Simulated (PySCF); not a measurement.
CH3FO3S.
SMILES: `O=S(=O)(O)CF`

Computed with EOM-IP-CCSD/aug-cc-pVDZ in PySCF, restricted Hartree–Fock reference, frozen core, non-relativistic, gas phase, PBE0-D3(BJ)/def2-SVP geometry.

Hartree–Fock orbital energies give these Koopmans values (eV): HOMO 13.30, HOMO-1 13.74, HOMO-2 14.36, HOMO-3 14.73, HOMO-4 15.82, HOMO-5 16.27, HOMO-6 17.66, HOMO-7 18.08.

What vertical ionisation energies does EOM-IP-CCSD give?

```
leading hole (HF orbital)  Koopmans (eV)  EOM-IP-CCSD (eV)  change (eV)  one-hole share
                     HOMO          13.30             11.78        -1.52            0.95
                   HOMO-1          13.74             11.96        -1.78            0.95
                   HOMO-2          14.36             12.47        -1.89            0.94
                   HOMO-3          14.73             12.94        -1.79            0.94
                   HOMO-4          15.82             13.74        -2.08            0.94
                   HOMO-5          16.27             14.40        -1.87            0.95
                   HOMO-6          17.66             15.61        -2.05            0.94
                   HOMO-7          18.08             15.76        -2.32            0.94
```

Does the order of the lines follow the orbital energies?

Yes, no two lines change places. The corrections run from -2.32 to -1.52 eV, with a mean of -1.91 eV over the 8 lines; no line lies above its Koopmans value.

At what kinetic energies would He I light (21.22 eV) eject these electrons?

9.44 eV (HOMO), 9.26 eV (HOMO-1), 8.75 eV (HOMO-2), 8.28 eV (HOMO-3), 7.48 eV (HOMO-4), 6.82 eV (HOMO-5), 5.61 eV (HOMO-6), 5.46 eV (HOMO-7).

Lines less than 0.15 eV apart could change places at a higher level. One root was sought for each valence orbital with −ε under 21 eV, eight at most, so deeper holes and satellites are missing; no vibrational structure.

Shape of the structure used: `[O:1]=[S:2](=[O:3])([OH:4])[CH2:5][F:6]`: O1–S2–C5–F6 -171°, H–O4–S2–O1 -153°.

One conformer stands for the species.

The PySCF run behind this (9 atoms in its input) took 9.8 min (wall time) on one thread of Arm Neoverse V2, with a peak memory of 3 GiB. The host was shared with other jobs, which can slow a run.
